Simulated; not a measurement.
Someone proposes this structure and relaxes it. [C2H]+ (intended: bonds C1–C2, C2–H3), all coordinates scaled by 0.88.

```xyz
3

C      1.0133     0.0696     0.0211
C     -0.0172     0.0096     0.0005
H     -0.9961    -0.0792    -0.0216
```
Charge +1, spin multiplicity 1. This closed-shell singlet is not the ground state of [C2H]+, which is a linear triplet; the result below is for the singlet only.

Method: PBE/def2-TZVP, restricted.

After 8 energy evaluations the energy has fallen by 87.4 kcal/mol and the intended bonds are there. The end point (Cs): minimum.

Final geometry:
```xyz
3

C      1.1770    -0.0480     0.0143
C     -0.1006     0.2850     0.0211
H     -1.0765    -0.2370    -0.0354
```

Bonds are judged by distance (1.2 times the sum of covalent radii, 1.32 for bridging hydrogen, 1.5 where pieces are held stiffly; atoms across a flat four-ring of two O, N, S or halogen bridges, and doubly bridged s-block atoms, are not joined).
